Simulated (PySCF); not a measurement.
Compound: 2-methoxyethanol, C3H8O2.
Atom-mapped SMILES: `[CH3:1][O:2][CH2:3][CH2:4][OH:5]` (hydrogens: H6, H7, H8 on C1; H9, H10 on C3; H11, H12 on C4; H13 on O5)

Geometry (GFN2-xTB, Å), atoms numbered from 1 in this order:
```
atom  x, y, z in Å
C1     1.8768    0.5686   -0.2872
O2     0.4943    0.4561   -0.4966
C3    -0.1137   -0.5267    0.3153
C4    -1.6063   -0.5336   -0.0121
O5    -2.2115    0.6910    0.3043
H6     2.1008    0.8589    0.7470
H7     2.3888   -0.3767   -0.5049
H8     2.2340    1.3395   -0.9670
H9     0.3229   -1.5165    0.1157
H10    0.0365   -0.2842    1.3781
H11   -2.1146   -1.2978    0.5790
H12   -1.7314   -0.7614   -1.0800
H13   -1.6809    1.3833   -0.1093
```

Computed, not measured: TDDFT PBE0/def2-SVPD, vertical, gas phase, core orbitals frozen in the response (PySCF).

Transition dipole moments from the ground state, in atomic units and in the frame of the coordinates above (overall signs are arbitrary), for the states with f of 0.002 or more among the lowest 6:

```json
{"state": "S1", "E (eV)": "7.167", "μx": "0.053", "μy": "-0.241", "μz": "-0.219"}
{"state": "S2", "E (eV)": "7.320", "μx": "0.246", "μy": "-0.045", "μz": "0.083"}
{"state": "S3", "E (eV)": "7.829", "μx": "0.045", "μy": "-0.238", "μz": "-0.234"}
{"state": "S4", "E (eV)": "7.878", "μx": "0.096", "μy": "-0.259", "μz": "-0.164"}
{"state": "S5", "E (eV)": "7.955", "μx": "-0.129", "μy": "0.129", "μz": "-0.050"}
{"state": "S6", "E (eV)": "8.079", "μx": "0.225", "μy": "0.171", "μz": "0.184"}
```

(1) Work out the oscillator strengths.

(2) What angle do the transition dipoles of S4 and S6 make?

(3) How is the summed strength of these states shared among x, y and z?

Answers

(1) f = (2/3) ΔE |μ|² with ΔE in hartree (27.2114 eV).

| state | \|μ\|² (au) | \|μ\| (D) | f |
| --- | --- | --- | --- |
| S1 | 0.109 | 0.84 | 0.019 |
| S2 | 0.070 | 0.67 | 0.012 |
| S3 | 0.114 | 0.86 | 0.022 |
| S4 | 0.103 | 0.82 | 0.020 |
| S5 | 0.036 | 0.48 | 0.007 |
| S6 | 0.114 | 0.86 | 0.022 |

(2) |cos θ| = |μa·μb| / (|μa| |μb|) = 0.49, so θ ≈ 61° (taken between 0 and 90°, since the signs are arbitrary).

(3) (2/3) Σ ΔE μα² gives 0.027 for x, 0.043 for y and 0.033 for z, 0.103 in all.

One conformer stands for the species.

Without π bonds the low states may be Rydberg-like; a valence basis with one diffuse set may place them up to an eV too high.

Timing: the TDDFT PBE0/def2-SVPD run behind this (13 atoms in its input) took 13 s of wall time on one thread of Intel Xeon Platinum 8488C, with a peak memory of 0.73 GiB. The host was shared with other jobs.
